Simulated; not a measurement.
Results of PBE (PAW) for fcc Ni.

A relaxed, unreconstructed slab of the (110) face has 12 atoms, two equal faces of 8.763 Å² each and an energy of -70074.1576 eV. A bulk cell of 2 atoms with the same orientation and in-plane k mesh has -11679.4466 eV. Energies are extrapolated to zero smearing.

Settings: plane-wave cutoff 500 eV, 16×22×1 k mesh (along the axes of the cell as run), Fermi–Dirac smearing 0.1 eV, spin-polarised with parallel moments, scalar-relativistic PAW data made under PBE.

Worked out: γ = (E_slab − N E_bulk per atom)/2A = [-70074.1576 − 12 × (-11679.4466/2)]/(2 × 8.763) = 0.1439 eV/Å². With 16.022 J/m² per eV/Å² this is 2.31 J/m², or 1.26 eV per surface cell and face.
